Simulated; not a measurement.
A nudged elastic band was laid between two geometries of C4H7FS (13 atoms, charge 0, multiplicity 1).

Method: RKS PBE-D4/def2-SVP.

```json
{"movable images": "5", "climbing image": "yes", "spring": "5.0 eV/Å²", "optimiser": "quadratic models (default)", "start path": "through a guess of the saddle point", "force threshold": "0.05 eV/Å", "iteration limit": "60", "end points": "relaxed"}
```

First end point:

```xyz
13
Properties=species:S:1:pos:R:3
C -1.033 -1.284 0.915
C 0.231 -0.896 0.663
C 0.692 -0.309 -0.651
C 0.158 1.100 -0.936
F -1.210 1.023 -1.174
S 0.531 2.332 0.360
H -1.822 -1.198 0.150
H -1.321 -1.696 1.894
H 0.988 -0.985 1.463
H 1.798 -0.267 -0.694
H 0.357 -0.946 -1.498
H 0.641 1.511 -1.850
H 0.011 1.579 1.372
```

Last end point:

```xyz
13
Properties=species:S:1:pos:R:3
C -1.017 -1.743 0.882
C -0.021 -0.876 0.629
C 0.375 -0.398 -0.745
C -0.154 0.981 -1.098
F -1.522 0.999 -1.022
S 0.510 2.400 -0.253
H -1.581 -2.222 0.065
H -1.307 -2.005 1.912
H 0.513 -0.407 1.476
H 1.480 -0.391 -0.865
H -0.030 -1.088 -1.518
H 1.802 2.173 -0.618
H 0.972 2.542 1.170
```

Question: Which bonds break or form, and what moves?

Answer: Bonds broken: C4–H12. Bonds formed: S6–H12.

Question: Give the energies along the band, and the barrier.

Answer: It converged. The highest image is number 5 of 0 to 6, 3.78 eV above the first end and 0.76 eV above the last; the last end lies 3.02 eV above the first. Neighbouring images differ by up to 1.9 eV, so the band resolves the path poorly. A vibrational analysis at the climbing image gives one clearly imaginary mode, 1216i cm⁻¹, and a faint second one (15i cm⁻¹) that may be numerical noise or a soft torsion: probably a first-order saddle point. The orbitals stay closed-shell, which can raise the energy where a bond breaks towards radicals; this wasn't checked here.

```csv
image,path coordinate (Å),energy (eV),C4–H12 (Å),S6–H12 (Å)
0,0.00,0.00,1.11,2.36
1,0.59,0.00,1.11,2.36
2,1.18,0.01,1.11,2.35
3,1.77,0.33,1.12,2.13
4,2.36,2.23,1.30,1.73
5,2.95,3.78,1.80,1.43
6,3.83,3.02,2.34,1.36
```

Question: What is the geometry of the highest image?

Answer: 
```xyz
13
Properties=species:S:1:pos:R:3
C -1.026 -1.647 0.875
C 0.051 -0.874 0.652
C 0.469 -0.366 -0.706
C -0.098 1.011 -1.030
F -1.466 0.976 -1.005
S 0.569 2.404 -0.133
H -1.646 -2.019 0.042
H -1.329 -1.937 1.894
H 0.638 -0.509 1.515
H 1.575 -0.330 -0.794
H 0.106 -1.055 -1.500
H 1.438 1.935 -1.163
H 0.741 2.377 1.368
```

The band took 16 iterations and about 6 core-minutes.

Time of the run: 3 min on 2 threads of Arm Neoverse V2, with other jobs on the host, peak memory 0.17 GiB.
